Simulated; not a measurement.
Gas-phase enthalpy of formation at 298 K, by the atomisation route, of C[Si](Cl)(Cl)Cl (SMILES; CH3Cl3Si, trichloro(methyl)silane). Geometries: B3LYP-D3(BJ)/def2-TZVP minima from the program. Correlated levels leave the core frozen unless marked. Open shells are spin-unrestricted. No spin-orbit coupling. Non-relativistic. CBS(X,Y): correlation extrapolated as X^-3; Hartree-Fock from the larger set. The bracket is a focal-point correction in the basis named. Thermal terms are rigid-rotor harmonic-oscillator values from B3LYP-D3(BJ) frequencies at 298.15 K and 1 atm. 1 Eh = 627.5095 kcal/mol.

| species | count | E, RI-MP2/CBS(aug-cc-pV(T+d)Z,aug-cc-pV(Q+d)Z)+[CCSD(T)-MP2]/aug-cc-pV(T+d)Z (Eh) | E, PBE/def2-TZVPD (Eh) | measured ΔHf at 0 K (kcal/mol) | H(298) - H(0) of the element (kcal/mol) |
|---|---|---|---|---|---|
| C[Si](Cl)(Cl)Cl | 1 | -1708.44181 | -1709.48229 | - | - |
| C atom | 1 | -37.79159 | -37.79605 | 169.98 | 0.25 |
| Cl atom | 3 | -459.70710 | -459.95933 | 28.59 | 1.10 |
| H atom | 3 | -0.49995 | -0.49962 | 51.63 | 1.01 |
| Si atom | 1 | -288.94192 | -289.22297 | 106.60 | 0.76 |

Molecule: zero-point energy 26.61, H(298) - H(0) 5.10 kcal/mol. The route leaves out scalar relativity and anharmonic zero-point terms, the atoms' spin-orbit terms, and in the frozen-core level the core correlation. Atomic data: G2/97 table in ASE, which holds older values for B and Si.

Question: Work out De, D0 and ΔHf at 0 and 298 K at both levels.

Answer: 
The atoms' values sum to 517.24 (0 K) and 7.34 (thermal), in kcal/mol.
- RI-MP2/CBS(aug-cc-pV(T+d)Z,aug-cc-pV(Q+d)Z)+[CCSD(T)-MP2]/aug-cc-pV(T+d)Z: De = 682.20; D0 = 682.20 - 26.61 = 655.59; ΔHf(0 K) = 517.24 - 655.59 = -138.35; ΔHf(298 K) = -138.35 + 5.10 - 7.34 = -140.59.
- PBE/def2-TZVPD: De = 681.74; D0 = 681.74 - 26.61 = 655.13; ΔHf(0 K) = 517.24 - 655.13 = -137.89; ΔHf(298 K) = -137.89 + 5.10 - 7.34 = -140.13.
